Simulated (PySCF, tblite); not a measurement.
# C₃H₆, a complex of two parts: NMR shifts, interaction energy, infrared bands, spin-spin couplings and core binding energies, part 2 of 4

tblite 0.8.0 and PySCF 2.14.0. Atoms count from 0, parts from 1. Earlier steps stand in the parts before.

### 5 Coupled-cluster interaction energy: CCSD(T) and MP2

The job: settings as JSON, then the geometry in Å.

```
{"job": {"kind": "intercc", "basis": "aug-cc-pVDZ", "basis_mid": "aug-cc-pVTZ", "basis_large": "aug-cc-pVQZ"}, "charge": 0, "multiplicity": 1, "parts": [{"atoms": "0-4", "charge": 0, "multiplicity": 1}, {"atoms": "5-8", "charge": 0, "multiplicity": 1}]}
C      0.119808    -0.199086    -0.024871
H     -0.457358    -1.046303    -0.394722
H     -0.350856     0.729833    -0.346029
H      0.153721    -0.233969     1.064124
H      1.134342    -0.251635    -0.419415
C     -2.198576     3.373987    -0.853558
C     -1.904960     3.202633     0.294526
H     -2.467040     3.529383    -1.872180
H     -1.634940     3.044717     1.312416
```

Level: CCSD(T)/aug-cc-pVDZ and MP2/aug-cc-pVTZ, aug-cc-pVQZ counterpoise interaction energy, frozen core, gas phase.

Output:

```text
part 1, own basis, geometry of the cluster
final grid: 32696 points
cycle   1  E = -40.2056250074  dE = -1.775e-01  |g| = 1.540e-01  |ddm| = 3.623e+00
cycle   2  E = -40.2129792633  dE = -7.354e-03  |g| = 3.649e-02  |ddm| = 3.448e-01
cycle   3  E = -40.2135360171  dE = -5.568e-04  |g| = 5.006e-03  |ddm| = 8.407e-02
cycle   4  E = -40.2135461039  dE = -1.009e-05  |g| = 1.598e-03  |ddm| = 1.112e-02
cycle   5  E = -40.2135472094  dE = -1.105e-06  |g| = 2.313e-04  |ddm| = 4.267e-03
cycle   6  E = -40.2135472453  dE = -3.593e-08  |g| = 2.828e-05  |ddm| = 1.169e-03
cycle   7  E = -40.2135472457  dE = -4.188e-10  |g| = 1.282e-06  |ddm| = 9.972e-05
converged SCF energy = -40.2135472457

part 2, own basis, geometry of the cluster
final grid: 33160 points
cycle   1  E = -76.8283606795  dE =  1.820e-01  |g| = 2.475e-01  |ddm| = 4.090e+00
cycle   2  E = -76.8491112155  dE = -2.075e-02  |g| = 5.641e-02  |ddm| = 1.052e+00
cycle   3  E = -76.8504754604  dE = -1.364e-03  |g| = 1.170e-02  |ddm| = 1.771e-01
cycle   4  E = -76.8505248566  dE = -4.940e-05  |g| = 2.479e-03  |ddm| = 4.192e-02
cycle   5  E = -76.8505265889  dE = -1.732e-06  |g| = 3.594e-04  |ddm| = 7.047e-03
cycle   6  E = -76.8505266734  dE = -8.448e-08  |g| = 9.650e-05  |ddm| = 1.756e-03
cycle   7  E = -76.8505266790  dE = -5.588e-09  |g| = 1.226e-05  |ddm| = 5.425e-04
cycle   8  E = -76.8505266791  dE = -8.923e-11  |g| = 6.497e-06  |ddm| = 6.716e-05
converged SCF energy = -76.8505266791

part 1, own basis, relaxed alone
final grid: 32696 points
cycle   1  E = -40.2056377993  dE = -1.768e-01  |g| = 1.540e-01  |ddm| = 3.624e+00
cycle   2  E = -40.2129910477  dE = -7.353e-03  |g| = 3.648e-02  |ddm| = 3.449e-01
cycle   3  E = -40.2135476900  dE = -5.566e-04  |g| = 4.971e-03  |ddm| = 8.411e-02
cycle   4  E = -40.2135577246  dE = -1.003e-05  |g| = 1.591e-03  |ddm| = 1.110e-02
cycle   5  E = -40.2135588125  dE = -1.088e-06  |g| = 2.316e-04  |ddm| = 4.238e-03
cycle   6  E = -40.2135588484  dE = -3.591e-08  |g| = 2.824e-05  |ddm| = 1.170e-03
cycle   7  E = -40.2135588488  dE = -4.176e-10  |g| = 1.279e-06  |ddm| = 9.967e-05
converged SCF energy = -40.2135588488

part 2, own basis, relaxed alone
final grid: 33160 points
cycle   1  E = -76.8283703657  dE =  1.821e-01  |g| = 2.475e-01  |ddm| = 4.090e+00
cycle   2  E = -76.8491208541  dE = -2.075e-02  |g| = 5.641e-02  |ddm| = 1.052e+00
cycle   3  E = -76.8504849987  dE = -1.364e-03  |g| = 1.171e-02  |ddm| = 1.770e-01
cycle   4  E = -76.8505344129  dE = -4.941e-05  |g| = 2.479e-03  |ddm| = 4.192e-02
cycle   5  E = -76.8505361460  dE = -1.733e-06  |g| = 3.592e-04  |ddm| = 7.047e-03
cycle   6  E = -76.8505362304  dE = -8.439e-08  |g| = 9.634e-05  |ddm| = 1.732e-03
cycle   7  E = -76.8505362360  dE = -5.579e-09  |g| = 1.074e-05  |ddm| = 5.370e-04
cycle   8  E = -76.8505362361  dE = -9.007e-11  |g| = 1.356e-06  |ddm| = 7.065e-05
converged SCF energy = -76.8505362361

cluster
final grid: 6984 points
cycle   1  E = -117.0635167078  dE = -2.203e-04  |g| = 3.814e-03  |ddm| = 5.593e-01
cycle   2  E = -117.0635257439  dE = -9.036e-06  |g| = 1.136e-03  |ddm| = 5.820e-02
cycle   3  E = -117.0635267233  dE = -9.794e-07  |g| = 2.789e-04  |ddm| = 9.094e-03
cycle   4  E = -117.0635267768  dE = -5.349e-08  |g| = 1.038e-04  |ddm| = 1.197e-03
cycle   5  E = -117.0635267822  dE = -5.411e-09  |g| = 3.786e-05  |ddm| = 4.031e-04
cycle   6  E = -117.0635267830  dE = -7.686e-10  |g| = 1.612e-05  |ddm| = 9.136e-05
converged SCF energy = -117.0635267830

part 1 in the basis of the cluster
final grid: 6984 points
cycle   1  E = -40.2135562865  dE = -9.029e-06  |g| = 4.992e-04  |ddm| = 3.777e-01
cycle   2  E = -40.2135563942  dE = -1.077e-07  |g| = 6.316e-05  |ddm| = 4.102e-02
cycle   3  E = -40.2135563964  dE = -2.163e-09  |g| = 4.365e-06  |ddm| = 5.546e-03
cycle   4  E = -40.2135563964  dE = -1.174e-11  |g| = 7.715e-07  |ddm| = 1.240e-04
converged SCF energy = -40.2135563964

part 2 in the basis of the cluster
final grid: 6984 points
cycle   1  E = -76.8505584579  dE = -3.160e-05  |g| = 1.061e-03  |ddm| = 4.014e-01
cycle   2  E = -76.8505589437  dE = -4.858e-07  |g| = 1.558e-04  |ddm| = 4.162e-02
cycle   3  E = -76.8505589568  dE = -1.310e-08  |g| = 1.456e-05  |ddm| = 5.836e-03
cycle   4  E = -76.8505589569  dE = -1.399e-10  |g| = 4.690e-06  |ddm| = 1.575e-04
converged SCF energy = -76.8505589569

Interaction energy (kcal/mol)
  counterpoise       -0.507
  uncorrected        -0.667
  dispersion part     0.000
  deformation         0.005
  binding            -0.502

Decomposition of the uncorrected value (kcal/mol)
  electrostatic      -0.473
  Pauli               0.961
  orbital            -0.145
  dispersion          0.000
  correlation        -1.011

Charge of each part in the cluster: -0.001 0.001
part 1, own basis, geometry of the cluster
final grid: 32696 points
cycle   1  E = -40.2081791120  dE = -1.787e-01  |g| = 1.555e-01  |ddm| = 3.680e+00
cycle   2  E = -40.2155916736  dE = -7.413e-03  |g| = 3.687e-02  |ddm| = 2.923e-01
cycle   3  E = -40.2161558597  dE = -5.642e-04  |g| = 4.865e-03  |ddm| = 7.997e-02
cycle   4  E = -40.2161658153  dE = -9.956e-06  |g| = 1.563e-03  |ddm| = 1.261e-02
cycle   5  E = -40.2161668488  dE = -1.034e-06  |g| = 2.369e-04  |ddm| = 4.943e-03
cycle   6  E = -40.2161668857  dE = -3.683e-08  |g| = 2.868e-05  |ddm| = 1.528e-03
cycle   7  E = -40.2161668861  dE = -4.395e-10  |g| = 1.326e-06  |ddm| = 1.073e-04
converged SCF energy = -40.2161668861

part 2, own basis, geometry of the cluster
final grid: 33160 points
cycle   1  E = -76.8326388102  dE =  1.806e-01  |g| = 2.526e-01  |ddm| = 4.390e+00
cycle   2  E = -76.8535144925  dE = -2.088e-02  |g| = 5.734e-02  |ddm| = 6.932e-01
cycle   3  E = -76.8548907223  dE = -1.376e-03  |g| = 1.274e-02  |ddm| = 2.184e-01
cycle   4  E = -76.8549464704  dE = -5.575e-05  |g| = 2.576e-03  |ddm| = 4.671e-02
cycle   5  E = -76.8549483472  dE = -1.877e-06  |g| = 3.727e-04  |ddm| = 5.861e-03
cycle   6  E = -76.8549484365  dE = -8.927e-08  |g| = 1.036e-04  |ddm| = 1.390e-03
cycle   7  E = -76.8549484427  dE = -6.198e-09  |g| = 1.326e-05  |ddm| = 6.603e-04
cycle   8  E = -76.8549484428  dE = -1.094e-10  |g| = 6.452e-06  |ddm| = 9.957e-05
converged SCF energy = -76.8549484428

part 1, own basis, relaxed alone
final grid: 32696 points
cycle   1  E = -40.2081925048  dE = -1.780e-01  |g| = 1.555e-01  |ddm| = 3.681e+00
cycle   2  E = -40.2156041156  dE = -7.412e-03  |g| = 3.686e-02  |ddm| = 2.923e-01
cycle   3  E = -40.2161681948  dE = -5.641e-04  |g| = 4.832e-03  |ddm| = 8.000e-02
cycle   4  E = -40.2161781066  dE = -9.912e-06  |g| = 1.553e-03  |ddm| = 1.261e-02
cycle   5  E = -40.2161791207  dE = -1.014e-06  |g| = 2.372e-04  |ddm| = 4.898e-03
cycle   6  E = -40.2161791575  dE = -3.681e-08  |g| = 2.864e-05  |ddm| = 1.527e-03
cycle   7  E = -40.2161791579  dE = -4.386e-10  |g| = 1.323e-06  |ddm| = 1.072e-04
converged SCF energy = -40.2161791579

part 2, own basis, relaxed alone
final grid: 33160 points
cycle   1  E = -76.8326485930  dE =  1.807e-01  |g| = 2.526e-01  |ddm| = 4.393e+00
cycle   2  E = -76.8535242636  dE = -2.088e-02  |g| = 5.735e-02  |ddm| = 6.933e-01
cycle   3  E = -76.8549003988  dE = -1.376e-03  |g| = 1.274e-02  |ddm| = 2.183e-01
cycle   4  E = -76.8549561669  dE = -5.577e-05  |g| = 2.576e-03  |ddm| = 4.677e-02
cycle   5  E = -76.8549580444  dE = -1.877e-06  |g| = 3.726e-04  |ddm| = 5.858e-03
cycle   6  E = -76.8549581336  dE = -8.917e-08  |g| = 1.034e-04  |ddm| = 1.312e-03
cycle   7  E = -76.8549581398  dE = -6.189e-09  |g| = 1.196e-05  |ddm| = 6.381e-04
cycle   8  E = -76.8549581399  dE = -1.106e-10  |g| = 1.502e-06  |ddm| = 1.029e-04
converged SCF energy = -76.8549581399

cluster
final grid: 6984 points
cycle   1  E = -117.0705320742  dE = -2.036e-04  |g| = 3.867e-03  |ddm| = 4.780e-01
cycle   2  E = -117.0705415895  dE = -9.515e-06  |g| = 1.189e-03  |ddm| = 5.155e-02
cycle   3  E = -117.0705426514  dE = -1.062e-06  |g| = 2.851e-04  |ddm| = 1.055e-02
cycle   4  E = -117.0705427050  dE = -5.356e-08  |g| = 1.071e-04  |ddm| = 1.270e-03
cycle   5  E = -117.0705427107  dE = -5.726e-09  |g| = 3.989e-05  |ddm| = 4.340e-04
cycle   6  E = -117.0705427115  dE = -8.209e-10  |g| = 1.623e-05  |ddm| = 1.175e-04
converged SCF energy = -117.0705427115

part 1 in the basis of the cluster
final grid: 6984 points
cycle   1  E = -40.2161709183  dE = -4.011e-06  |g| = 3.140e-04  |ddm| = 3.203e-01
cycle   2  E = -40.2161709652  dE = -4.683e-08  |g| = 3.765e-05  |ddm| = 3.063e-02
cycle   3  E = -40.2161709660  dE = -8.464e-10  |g| = 2.176e-06  |ddm| = 3.686e-03
converged SCF energy = -40.2161709660

part 2 in the basis of the cluster
final grid: 6984 points
cycle   1  E = -76.8549562506  dE = -7.586e-06  |g| = 4.928e-04  |ddm| = 3.517e-01
cycle   2  E = -76.8549563436  dE = -9.297e-08  |g| = 6.003e-05  |ddm| = 3.548e-02
cycle   3  E = -76.8549563455  dE = -1.902e-09  |g| = 5.346e-06  |ddm| = 4.656e-03
cycle   4  E = -76.8549563455  dE = -1.272e-11  |g| = 3.338e-06  |ddm| = 1.724e-04
converged SCF energy = -76.8549563455

Interaction energy (kcal/mol)
  counterpoise       -0.536
  uncorrected        -0.608
  dispersion part     0.000
  deformation         0.006
  binding            -0.530

Decomposition of the uncorrected value (kcal/mol)
  electrostatic      -0.468
  Pauli               0.962
  orbital            -0.134
  dispersion          0.000
  correlation        -0.967

Charge of each part in the cluster: -0.001 0.001
part 1 in the basis of the cluster: E(HF) = -40.199687774  E2 = -0.168093542  E(CCSD corr) = -0.191436606  (T) = -0.004512600
part 2 in the basis of the cluster: E(HF) = -76.828769225  E2 = -0.262406911  E(CCSD corr) = -0.278659108  (T) = -0.012179590
cluster: E(HF) = -117.027868274  E2 = -0.431736050  E(CCSD corr) = -0.471092695  (T) = -0.016857447

Counterpoise interaction energy (kcal/mol)
  hf_small                   0.369
  mp2_small                 -0.406
  ccsd_small                -0.256
  ccsdt_small               -0.360
  hf_large                   0.367
  mp2_large                 -0.536
  hf_middle                  0.369
  mp2_middle                -0.507
  scs_mp2_large             -0.337
  mp2_limit                 -0.556
  ccsdt_less_mp2             0.046
  ccsdt_limit_estimate      -0.510
  bsse_mp2_large             0.071
```

Run time: 4.1 min. Hardware: 1 thread of Arm Neoverse V1, shared host; peak memory 2.2 GiB.

Contacts at this geometry (a selection, picked against the atoms' radii; other short pairs can be missing):

```tsv
atoms	distance (Å)	kind (by distance and angle)	angle (°)
H2···C6	2.99	at van der Waals distance	–
```

```tsv
method	interaction energy (kcal/mol)	from CCSD(T), limit estimate (kcal/mol)
HF/aug-cc-pVDZ	0.37	+0.88
MP2/aug-cc-pVDZ	-0.41	+0.10
CCSD/aug-cc-pVDZ	-0.26	+0.25
CCSD(T)/aug-cc-pVDZ	-0.36	+0.15
HF/aug-cc-pVQZ	0.37	+0.88
MP2/aug-cc-pVQZ	-0.54	-0.03
SCS-MP2/aug-cc-pVQZ	-0.34	+0.17
MP2, extrapolated	-0.56	-0.05
CCSD(T), limit estimate	-0.51	0
```

### 6 Counterpoise and decomposition: wB97M-D3(BJ)/def2-TZVPD

The job: settings as JSON, then the geometry in Å.

```
{"job": {"kind": "inter", "xc": "wB97M-D3(BJ)", "basis": "def2-TZVPD", "pairs": false}, "charge": 0, "multiplicity": 1, "parts": [{"atoms": "0-4", "charge": 0, "multiplicity": 1}, {"atoms": "5-8", "charge": 0, "multiplicity": 1}]}
C      0.119808    -0.199086    -0.024871
H     -0.457358    -1.046303    -0.394722
H     -0.350856     0.729833    -0.346029
H      0.153721    -0.233969     1.064124
H      1.134342    -0.251635    -0.419415
C     -2.198576     3.373987    -0.853558
C     -1.904960     3.202633     0.294526
H     -2.467040     3.529383    -1.872180
H     -1.634940     3.044717     1.312416
```

Method: wB97M-D3(BJ)/def2-TZVPD interaction energy, counterpoise and uncorrected, gas phase.

Output:

```text
part 1, own basis, geometry of the cluster
coarse grid: 15072 points
cycle   1  E = -40.5277169533  dE = -1.763e-01  |g| = 1.396e-01  |ddm| = 1.257e+00
cycle   2  E = -40.5303332562  dE = -2.616e-03  |g| = 9.381e-02  |ddm| = 2.052e-01
cycle   3  E = -40.5323730900  dE = -2.040e-03  |g| = 5.490e-03  |ddm| = 5.189e-02
cycle   4  E = -40.5323823613  dE = -9.271e-06  |g| = 3.997e-04  |ddm| = 1.325e-02
final grid: 32696 points
cycle   5  E = -40.5323725277  dE = -1.154e-07  |g| = 1.092e-04  |ddm| = 3.587e-03
cycle   6  E = -40.5323725358  dE = -8.116e-09  |g| = 4.175e-05  |ddm| = 9.013e-04
cycle   7  E = -40.5323725366  dE = -7.391e-10  |g| = 2.211e-05  |ddm| = 2.311e-04
converged SCF energy = -40.5323725366

part 2, own basis, geometry of the cluster
coarse grid: 15304 points
cycle   1  E = -77.3668369999  dE =  1.215e-01  |g| = 2.384e-01  |ddm| = 5.367e+00
cycle   2  E = -77.3789558228  dE = -1.212e-02  |g| = 1.157e-01  |ddm| = 1.385e+00
cycle   3  E = -77.3821393477  dE = -3.184e-03  |g| = 1.613e-02  |ddm| = 2.345e-01
cycle   4  E = -77.3822194833  dE = -8.014e-05  |g| = 2.225e-03  |ddm| = 3.713e-01
cycle   5  E = -77.3822217346  dE = -2.251e-06  |g| = 2.374e-04  |ddm| = 2.314e-02
final grid: 33160 points
cycle   6  E = -77.3822347620  dE = -4.544e-08  |g| = 7.856e-05  |ddm| = 1.265e-02
cycle   7  E = -77.3822347655  dE = -3.460e-09  |g| = 4.206e-05  |ddm| = 7.268e-04
cycle   8  E = -77.3822347659  dE = -4.102e-10  |g| = 3.141e-05  |ddm| = 2.782e-04
converged SCF energy = -77.3822347659

part 1, own basis, relaxed alone
coarse grid: 15072 points
cycle   1  E = -40.5277087977  dE = -1.757e-01  |g| = 1.399e-01  |ddm| = 1.257e+00
cycle   2  E = -40.5303320869  dE = -2.623e-03  |g| = 9.395e-02  |ddm| = 2.056e-01
cycle   3  E = -40.5323777733  dE = -2.046e-03  |g| = 5.484e-03  |ddm| = 5.197e-02
cycle   4  E = -40.5323870306  dE = -9.257e-06  |g| = 3.998e-04  |ddm| = 1.324e-02
final grid: 32696 points
cycle   5  E = -40.5323772526  dE = -1.144e-07  |g| = 1.087e-04  |ddm| = 3.516e-03
cycle   6  E = -40.5323772607  dE = -8.038e-09  |g| = 4.097e-05  |ddm| = 9.121e-04
cycle   7  E = -40.5323772614  dE = -7.286e-10  |g| = 2.184e-05  |ddm| = 2.398e-04
converged SCF energy = -40.5323772614

part 2, own basis, relaxed alone
coarse grid: 15304 points
cycle   1  E = -77.3668355832  dE =  1.217e-01  |g| = 2.385e-01  |ddm| = 5.363e+00
cycle   2  E = -77.3789565627  dE = -1.212e-02  |g| = 1.157e-01  |ddm| = 1.390e+00
cycle   3  E = -77.3821415741  dE = -3.185e-03  |g| = 1.613e-02  |ddm| = 2.385e-01
cycle   4  E = -77.3822216843  dE = -8.011e-05  |g| = 2.225e-03  |ddm| = 3.721e-01
cycle   5  E = -77.3822239351  dE = -2.251e-06  |g| = 2.365e-04  |ddm| = 2.290e-02
final grid: 33160 points
cycle   6  E = -77.3822393286  dE = -4.893e-08  |g| = 7.681e-05  |ddm| = 1.111e-02
cycle   7  E = -77.3822393324  dE = -3.820e-09  |g| = 2.272e-05  |ddm| = 2.937e-03
cycle   8  E = -77.3822393328  dE = -3.728e-10  |g| = 1.206e-05  |ddm| = 6.934e-04
converged SCF energy = -77.3822393328

cluster
final grid: 65856 points
cycle   1  E = -117.9146583090  dE = -2.480e-04  |g| = 4.265e-03  |ddm| = 8.327e-01
cycle   2  E = -117.9146701776  dE = -1.187e-05  |g| = 1.373e-03  |ddm| = 1.391e-01
cycle   3  E = -117.9146711479  dE = -9.703e-07  |g| = 6.718e-04  |ddm| = 1.977e-02
cycle   4  E = -117.9146713190  dE = -1.711e-07  |g| = 1.132e-04  |ddm| = 7.025e-03
cycle   5  E = -117.9146713252  dE = -6.162e-09  |g| = 3.480e-05  |ddm| = 6.697e-04
cycle   6  E = -117.9146713258  dE = -5.863e-10  |g| = 1.470e-05  |ddm| = 4.841e-04
converged SCF energy = -117.9146713258

part 1 in the basis of the cluster
final grid: 65856 points
cycle   1  E = -40.5323932559  dE = -2.103e-05  |g| = 8.387e-04  |ddm| = 5.795e-01
cycle   2  E = -40.5323937113  dE = -4.554e-07  |g| = 1.383e-04  |ddm| = 8.386e-02
cycle   3  E = -40.5323937265  dE = -1.517e-08  |g| = 2.726e-05  |ddm| = 1.325e-02
cycle   4  E = -40.5323937267  dE = -2.145e-10  |g| = 9.163e-06  |ddm| = 1.270e-04
converged SCF energy = -40.5323937267

part 2 in the basis of the cluster
final grid: 65856 points
cycle   1  E = -77.3822825076  dE = -4.784e-05  |g| = 1.480e-03  |ddm| = 4.188e-01
cycle   2  E = -77.3822847718  dE = -2.264e-06  |g| = 3.495e-04  |ddm| = 7.317e-02
cycle   3  E = -77.3822849161  dE = -1.443e-07  |g| = 1.254e-04  |ddm| = 1.793e-02
cycle   4  E = -77.3822849199  dE = -3.856e-09  |g| = 4.223e-05  |ddm| = 6.842e-04
cycle   5  E = -77.3822849205  dE = -5.486e-10  |g| = 1.450e-05  |ddm| = 3.032e-04
converged SCF energy = -77.3822849205

Interaction energy (kcal/mol)
  counterpoise       -0.526
  uncorrected        -0.571
  dispersion part    -0.531
  deformation         0.006
  binding            -0.520

Decomposition of the uncorrected value (kcal/mol)
  electrostatic      -0.462
  Pauli               0.585
  orbital            -0.164
  dispersion         -0.531

Charge of each part in the cluster: -0.001 0.001
```

Wall time 24 s (1 thread of Arm Neoverse V1, shared host); peak memory 0.79 GiB.

Contacts at this geometry (a selection, picked against the atoms' radii; other short pairs can be missing):

```tsv
atoms	distance (Å)	kind (by distance and angle)	angle (°)
H2···C6	2.99	at van der Waals distance	–
```

The decomposition goes in steps from the parts' own densities: electrostatics between them unchanged, then the rise on making their orbitals orthogonal (called Pauli here; it holds the exchange-correlation between the parts too, so it can be small or negative at long range), then orbital relaxation, then the dispersion term. Charges of the parts share the cluster's density out in proportion to the parts' own densities.

The SCF energies in the log hold no dispersion term; the tabulated energies do.

The parts:

```tsv
part	SMILES	deformation (kcal/mol)	HOMO alone (eV)	charge in the cluster (e)
1	C	0.00	-13.50	-0.001
2	C#C	0.00	-10.84	0.001
```

(Continued in part 3 of 4.)
